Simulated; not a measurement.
**C4H5NS: comparison of dispersion corrections, by script**

Wanted for C4H5NS: a comparison of dispersion corrections. SMILES: Nc1ccsc1.

Program: the Python package of the program. The levels of theory stand in the script. These are calculated values, not measurements.

## Step 1: The structure

Bond lengths: N1–C2 1.345 Å, C2–C3 1.418 Å, C3–C4 1.379 Å, C4–S5 1.713 Å, C2–C6 1.374 Å, S5–C6 1.714 Å, N1–H7 1.016 Å, N1–H8 1.016 Å, C3–H9 1.082 Å, C4–H10 1.081 Å, C6–H11 1.080 Å. Angles (14 of 16 angles, heavy atoms first): N1–C2–C3 123.7°, N1–C2–C6 123.7°, C3–C2–C6 112.6°, C2–C3–C4 111.8°, C3–C4–S5 112.1°, C4–S5–C6 91.7°, C2–C6–S5 111.8°, C2–N1–H7 121.4°, C2–N1–H8 121.6°, C2–C3–H9 125.2°, C4–C3–H9 123.0°, C3–C4–H10 127.8°, S5–C4–H10 120.1°, C2–C6–H11 128.3°.

The script holds or builds the structure itself.

## Step 2: Script

Contents of run_disp.py:

```python
import dft as az

config = {
    'basis_set': 'def2-SVP',
}


def main() -> None:
    system = (
        az.Crystal.molecule()
        .atom('N', [1.7623, -0.2985, 0.1064])
        .atom('C', [0.4636, 0.0117, -0.0573])
        .atom('C', [-0.6023, -0.757, 0.4765])
        .atom('C', [-1.8316, -0.2175, 0.1619])
        .atom('S', [-1.6876, 1.2086, -0.7754])
        .atom('C', [0.0231, 1.1049, -0.7635])
        .atom('H', [2.0579, -1.0079, 0.7703])
        .atom('H', [2.5, 0.3558, -0.1372])
        .atom('H', [-0.4873, -1.6609, 1.0602])
        .atom('H', [-2.8086, -0.5912, 0.4349])
        .atom('H', [0.6105, 1.8521, -1.2768])
    )

    calculation = system.calculation().basis(gaussian=config['basis_set'])
    for name in ['r2scan', 'pbe']:
        for correction in ('d3bj', 'd4'):
            report = calculation.functional(name, dispersion=correction).run().report
            print(f'{name:8s} {correction:5s} total {report["free_energy_ev"]:.5f} eV, of which dispersion {1000 * report["dispersion"]["energy"]["ev"]:.2f} meV')


if __name__ == '__main__':
    main()
```

## Step 3: The input behind the calls

The package turns the script's settings into the engine's input (first run):

```yaml
crystal:
  periodic: [false, false, false]
  atoms:
    - { symbol: "N", position_ang: [1.7623, -0.2985, 0.1064] }
    - { symbol: C, position_ang: [0.4636, 0.0117, -0.0573] }
    - { symbol: C, position_ang: [-0.6023, -0.757, 0.4765] }
    - { symbol: C, position_ang: [-1.8316, -0.2175, 0.1619] }
    - { symbol: S, position_ang: [-1.6876, 1.2086, -0.7754] }
    - { symbol: C, position_ang: [0.0231, 1.1049, -0.7635] }
    - { symbol: H, position_ang: [2.0579, -1.0079, 0.7703] }
    - { symbol: H, position_ang: [2.5, 0.3558, -0.1372] }
    - { symbol: H, position_ang: [-0.4873, -1.6609, 1.0602] }
    - { symbol: H, position_ang: [-2.8086, -0.5912, 0.4349] }
    - { symbol: H, position_ang: [0.6105, 1.8521, -1.2768] }
basis:
  gaussian:
    orbitals: def2-SVP
hamiltonian:
  xc: r2scan
  dispersion: d3bj
```

## Step 4: Running it

Run with:

```bash
$ python run_disp.py
```

Standard output:

```text
DeckWarning: the engine holds no damping parameters fitted to this dispersion correction and functional, so the run takes those fitted to r2scan beside the three-body term, which d3bj leaves out (hamiltonian.dispersion, under Limitations)
r2scan   d3bj  total -16542.79009 eV, of which dispersion -81.79 meV
r2scan   d4    total -16542.78126 eV, of which dispersion -72.97 meV
pbe      d3bj  total -16535.26782 eV, of which dispersion -295.62 meV
pbe      d4    total -16535.27243 eV, of which dispersion -300.23 meV
```

(Warnings from the package without file and line.)

Wall time 20 s (1 thread of Arm Neoverse V2, shared host); peak memory 0.23 GiB.

## Step 5: Inputs of later runs

The engine's inputs for the other runs:

Run 2, against run 1:

```diff
@@ -20 +20 @@
-  dispersion: d3bj
+  dispersion: d4
```

Run 3, against run 1:

```diff
@@ -19 +19 @@
-  xc: r2scan
+  xc: pbe
```

Run 4, against run 1:

```diff
@@ -19,2 +19,2 @@
-  xc: r2scan
-  dispersion: d3bj
+  xc: pbe
+  dispersion: d4
```

## Step 6: Run by run

The 4 runs, in the order started:

```tsv
run	functional	dispersion	energy (eV)	SCF cycles	CPU time (s)
1	r2scan	d3bj	-16542.7901	20	6.8
2	r2scan	d4	-16542.7813	20	6.6
3	pbe	d3bj	-16535.2678	20	3.1
4	pbe	d4	-16535.2724	20	3.1
```

Totals hang on method, basis and potentials, so only like runs compare.

## Step 7: Results

| quantity | value |
| --- | --- |
| dispersion energy | -300.23 to -72.97 meV |
| runs compared | 4 |

What this shows: The dispersion term depends on the functional it is damped for, so it isn't a property of the molecule alone. All 4 runs converged. What to keep in mind:
- The geometry is a force-field or estimated start, not a minimum of this method, and the basis set is short of its limit. D4 holds the three-body term, and d3bj doesn't.
- A dispersion term here runs with damping parameters fitted for another variant or functional.
